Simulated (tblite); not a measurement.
# GFN2-xTB run of C4H4F (SMILES C=C1C[C]1F)

What is the energy difference between two shapes of C4H4F at GFN2-xTB? 

The results are computed with tblite 0.8.0.

7 further runs of the same task are left out: 2 that didn't finish, 5 set aside as unsound or not needed.

### Step 1. The structure to begin with

The species is C4H4F (9 atoms), meant as a doublet with charge 0. SMILES: `C=C1C[C]1F`. The coordinates come from a GFN2-xTB relaxation.

Bond lengths: C1–C2 1.340 Å, C2–C3 1.521 Å, C2–C4 1.356 Å, C3–C4 1.469 Å, C4–F5 1.325 Å, C1–H6 1.076 Å, C1–H7 1.075 Å, C3–H8 1.086 Å, C3–H9 1.087 Å. Some angles: C1–C2–C3 146.1°, C1–C2–C4 152.7°, C3–C2–C4 61.1°, C2–C3–C4 53.9°, C2–C4–C3 65.0°, C2–C4–F5 147.5°, C3–C4–F5 141.7°, C2–C1–H6 121.0°, C2–C1–H7 121.0°, C2–C3–H8 119.5°.

### Step 2. The charge distribution at GFN2-xTB

geom.xyz reads:

```xyz
9

C     -1.476440     0.509640    -0.386210
C     -0.214720     0.109230    -0.178030
C      0.758040    -0.547440     0.790200
C      1.062650    -0.105950    -0.577610
F      2.072390     0.275080    -1.346890
H     -1.775050     0.934810    -1.328120
H     -2.220320     0.417720     0.384090
H      0.670650    -1.609710     0.997590
H      1.122800     0.016600     1.644980
```

xtb_job.py reads:

```python
import json
import numpy as np
from tblite.interface import Calculator
from tblite.interface import symbols_to_numbers

symbols = list(map(str, np.loadtxt("geom.xyz", skiprows=2, usecols=0, dtype=str, ndmin=1)))
numbers = np.array(symbols_to_numbers(symbols))
positions = np.loadtxt("geom.xyz", skiprows=2, usecols=(1, 2, 3), ndmin=2) / 0.529177210903

calc = Calculator("GFN2-xTB", numbers, positions, charge=0, uhf=1)
calc.add("bond-orders")
calc.add("molecular-multipoles")
sp = calc.singlepoint()

thr = 0.2
print(f"Total energy: {sp.get('energy') * 627.5095:.8f} kcal/mol")
eps = np.atleast_2d(sp.get("orbital-energies")) * 27.211386
occ = np.atleast_2d(sp.get("orbital-occupations"))
filled = occ.sum(axis=0) if eps.shape[0] == 1 else occ[0]
homo = np.nonzero(filled > 0.5)[0].max()
print("  MO   occupation   energy/eV")
for i in range(max(0, homo - 4), min(eps.shape[1], homo + 5)):
    print(f"{i + 1:4d} {filled[i]:10.4f} {eps[0, i]:12.4f}")
mu = sp.get("dipole") * 2.541746
print(f"dipole: {np.linalg.norm(mu):.4f} D, components " + " ".join(f"{c:.4f}" for c in mu))
q = sp.get("charges")
print("atom     charge    atomic energy/Eh")
for i, (s, e) in enumerate(zip(symbols, sp.get("energies"))):
    print(f"{s:<2}{i + 1:<3} {q[i]:9.4f} {e:14.6f}")
bo = sp.get("bond-orders")
bo = bo[..., 0] if bo.ndim == 3 else bo
print("Bond orders above {}:".format(thr))
for i in range(len(symbols)):
    for k in range(i):
        if bo[i, k] > thr:
            print(f"  {symbols[k]}{k + 1}-{symbols[i]}{i + 1}  {bo[i, k]:.3f}")
print("traceless quadrupole (xx xy yy xz yz zz, e bohr^2):", np.round(sp.get("quadrupole"), 4))
out = {k: np.asarray(sp.get(k)).tolist() for k in ("energy", "gradient", "charges", "dipole", "orbital-energies", "orbital-occupations", "bond-orders", "energies", "quadrupole")}
out.update(symbols=symbols, positions=(positions * 0.529177210903).tolist())
json.dump(out, open("results.json", "w"))
```

The run is started by

```sh
$ python xtb_job.py
```

What it wrote:

```text
------------------------------------------------------------
  cycle        total energy    energy error   density error
------------------------------------------------------------
      1     -15.14018658777  -1.5346874E+01   1.5329793E-01
      2     -15.14843341808  -8.2468303E-03   1.0748062E-01
      3     -15.15748980730  -9.0563892E-03   6.2799450E-02
      4     -15.18150618666  -2.4016379E-02   1.1848158E-02
      5     -15.18175937677  -2.5319011E-04   4.0379255E-03
      6     -15.18178807249  -2.8695724E-05   1.6593490E-03
      7     -15.18179141192  -3.3394217E-06   5.3259075E-04
      8     -15.18179223269  -8.2077050E-07   2.6778948E-04
      9     -15.18179235780  -1.2511264E-07   3.8778833E-05
     10     -15.18179236454  -6.7387340E-09   2.0126154E-05
     11     -15.18179236485  -3.1599079E-10   2.9532324E-06
------------------------------------------------------------

 total:                                   0.004 sec
Total energy: -9526.71893597 kcal/mol
  MO   occupation   energy/eV
  10     2.0000     -13.7199
  11     2.0000     -11.9807
  12     2.0000     -11.8094
  13     2.0000     -11.6749
  14     1.0000      -9.0524
  15     0.0000      -4.8260
  16     0.0000      -1.5207
  17     0.0000       0.3671
  18     0.0000       2.4543
dipole: 1.6018 D, components -1.1007 -0.3686 1.1038
atom     charge    atomic energy/Eh
C 1     -0.1011      -2.131880
C 2      0.0028      -2.123277
C 3     -0.0823      -2.153596
C 4      0.1448      -2.060978
F 5     -0.1735      -4.757128
H 6      0.0557      -0.489795
H 7      0.0553      -0.489971
H 8      0.0511      -0.486882
H 9      0.0472      -0.488285
Bond orders above 0.2:
  C1-C4  0.971
  C2-F5  0.954
traceless quadrupole (xx xy yy xz yz zz, e bohr^2): [-1.7566 -2.9797  1.6039  6.7059  0.0216  0.1527]
```

Wall time 0.26 s (1 thread of Arm Neoverse N1, shared host).

Atomic charges (e):

```csv
atom,Mulliken
C1,-0.101
C2,+0.003
C3,-0.082
C4,+0.145
F5,-0.173
H6,+0.056
H7,+0.055
H8,+0.051
H9,+0.047
```

### Step 3. The distorted shape: the energy at GFN2-xTB

xtb_job.py reads:

```python
import json
import numpy as np
from tblite.interface import Calculator
from tblite.interface import symbols_to_numbers

geometry = """
C     -1.458987     0.521110    -0.353536
C     -0.190626     0.008838    -0.130713
C      0.699809    -0.545422     0.818794
C      1.076370    -0.247910    -0.536642
F      2.032611     0.319844    -1.303578
H     -1.781622     1.000982    -1.318896
H     -2.190019     0.409707     0.470677
H      0.718672    -1.649138     0.953176
H      1.128701     0.085126     1.635965
"""
lines = [l.split() for l in geometry.strip().splitlines()]
symbols = [l[0] for l in lines]
numbers = np.array(symbols_to_numbers(symbols))
positions = np.array([l[1:4] for l in lines], float) / 0.5291772

calculator = Calculator("GFN2-xTB", numbers, positions, charge=0, uhf=1)
calculator.set("verbosity", 0)
result = calculator.singlepoint()

print(f"E(total): {result.get('energy') * 627.5095:.8f} kcal/mol")
eps = np.atleast_2d(result.get("orbital-energies")) * 27.211386
occ = np.atleast_2d(result.get("orbital-occupations"))
filled = occ.sum(axis=0) if eps.shape[0] == 1 else occ[0]
homo = np.nonzero(filled > 0.5)[0].max()
print(f"HOMO {eps[0, homo]:.4f} eV")
if homo + 1 < eps.shape[1]:
    print(f"LUMO {eps[0, homo + 1]:.4f} eV, gap {eps[0, homo + 1] - eps[0, homo]:.4f} eV")
mu = result.get("dipole") * 2.541746
print(f"|mu|: {np.linalg.norm(mu):.4f} D, components " + " ".join(f"{c:.4f}" for c in mu))
q = result.get("charges")
print("Charges:", " ".join(f"{s}{i + 1}={c:+.4f}" for i, (s, c) in enumerate(zip(symbols, q))))
out = {k: np.asarray(result.get(k)).tolist() for k in ("energy", "gradient", "charges", "dipole", "orbital-energies", "orbital-occupations")}
out.update(symbols=symbols, positions=(positions * 0.529177210903).tolist())
json.dump(out, open("results.json", "w"))
```

The run is started by

```sh
$ python xtb_job.py
```

What it wrote:

```text
E(total): -9515.45511785 kcal/mol
HOMO -9.2023 eV
LUMO -5.4777 eV, gap 3.7246 eV
|mu|: 1.7700 D, components -1.0654 -0.5505 1.3019
Charges: C1=-0.0970 C2=+0.0080 C3=-0.0574 C4=+0.1288 F5=-0.1874 H6=+0.0534 H7=+0.0519 H8=+0.0538 H9=+0.0459
```

It took 0.2 s on 1 thread of Arm Neoverse N1, shared host.

### Step 4. Summary of results

Level: GFN2-xTB.

| quantity | value |
| --- | --- |
| first shape: total energy | -15.18179 Eh |
| first shape: dipole moment | 1.60 D |
| first shape: HOMO energy (as the program lists it) | -9.05 eV |
| first shape: LUMO energy (as the program lists it) | -4.83 eV |
| first shape: largest force on an atom | 0.010 eV/Å |
| distorted shape: total energy | -15.16384 Eh |
| distorted shape: dipole moment | 1.77 D |
| distorted shape: HOMO energy (as the program lists it) | -9.20 eV |
| distorted shape: LUMO energy (as the program lists it) | -5.48 eV |
| distorted shape: largest force on an atom | 5.741 eV/Å |
| energy change with the atoms displaced | 0.488 eV |

What this shows: With the atoms displaced the energy rises by 0.49 eV (11.3 kcal/mol).
